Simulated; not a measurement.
Wavefunction ladder for `F[C@@H]1CC[C@H]1F`

```xyz
12

F     0.0334   -2.2296   -0.3432
C    -0.2887   -0.9898    0.1415
C    -0.6777    0.0959   -0.8644
C     0.0618    1.0998    0.0472
C     0.8464   -0.0929    0.5984
F     1.1632   -0.0935    1.9309
H    -1.0340   -1.1081    0.9339
H    -0.1520   -0.0556   -1.8083
H    -1.7371    0.2521   -1.0574
H     0.6254    1.9062   -0.4177
H    -0.5964    1.5086    0.8153
H     1.7558   -0.2932    0.0238
```

The species carries charge 0 and has multiplicity 1. The geometry is a stationary point of PBE0-D4/def2-TZVP. Frozen core, restricted reference. CBS rows extrapolate triple and quadruple zeta; past MP2 they add the triple-zeta difference.

```tsv
basis	HF (Eh)	MP2 corr.	CCSD corr.	(T)	CCSD(T) total
def2-SVP	-353.53431	-0.91279	-0.96009	-0.02492	-354.51932
def2-TZVPP	-353.95693	-1.16230	-1.19626	-0.04391	-355.19710
def2-QZVPP	-353.97239	-1.25315	–	–	–
CBS(def2)	-353.97452	-1.32044	-1.35441	as TZ	-355.37284
```

Wall-clock times of runs on this molecule (12 atoms): PBE0-D4/def2-SVP single point, 0.4 s; CCSD(T)/def2-SVP single point, 2.9 s; MP2/def2-QZVPP single point, 9.5 s; CCSD(T)/def2-TZVPP single point, 78 s. They ran on 4 threads of AMD EPYC 9R45. The hosts were shared, so the times are rough. The program was a development build.
